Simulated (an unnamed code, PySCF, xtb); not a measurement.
Breaking the C1–H2 bond in CH4 (SMILES C) (multiplicity 1 held, fragments rigid). Energies count from the point at 1.089 Å.
Geometry at that point (charge 0, multiplicity 1):
```
atom    x (Å)    y (Å)    z (Å)
----  -------  -------  -------
C      0.0000   0.0000   0.0000
H     -0.7100  -0.2734  -0.7794
H      0.1263   1.0818   0.0128
H     -0.3757  -0.3331   0.9665
H      0.9594  -0.4752  -0.2000
```

R- and RO- levels are restricted; in cc, def2 and unpolarised 6-31G sets they are followed outwards from rest. U- levels take the lowest unrestricted solution at each point, which mixes spins at long bonds. Active spaces are followed from a long bond inwards. Curves can end on different states.

Cores are frozen in the correlated methods. Rows in 3-21G carry no dispersion term and start afresh at each structure.

Codes used: the unnamed code with Gaussian orbitals; PySCF for 3-21G rows; xtb for the GFN methods. Values without a source in brackets are computed. The GFN methods have no spin term and hold the electronic entropy of 300 K.

Energies in kcal/mol.

```tsv
R (Å)	GFN2-xTB	R-HF/3-21G	R-PBE/cc-pVTZ	U-CCSD(T)/cc-pVTZ	FIC-MRCISD+Q on CASSCF(2,2)/cc-pVTZ
0.871	27.8	29.4	29.8	28.9	28.8
0.980	4.9	5.4	6.2	5.7	5.7
1.089	0.0	0.0	0.0	0.0	0.0
1.198	4.1	4.5	3.2	3.8	3.8
1.307	12.7	14.1	11.4	12.5	12.5
1.470	28.9	32.8	27.6	29.4	29.5
1.634	46.2	53.2	45.0	47.1	47.1
1.906	73.0	86.6	71.7	73.9	72.9
2.178	95.0	116.6	93.7	94.3	91.8
2.505	114.3	146.9	113.6	109.8	105.7
2.941	130.0	178.8	131.5	116.4	113.9
3.485	138.7	207.4	144.5	117.8	116.8
```

Doubts at one or more of the structures used: a restricted determinant that unrestricted orbitals would lower (R-HF/3-21G, R-PBE/cc-pVTZ); a spin-contaminated determinant (U-CCSD(T)/cc-pVTZ); T1 above 0.05 (U-CCSD(T)/cc-pVTZ).
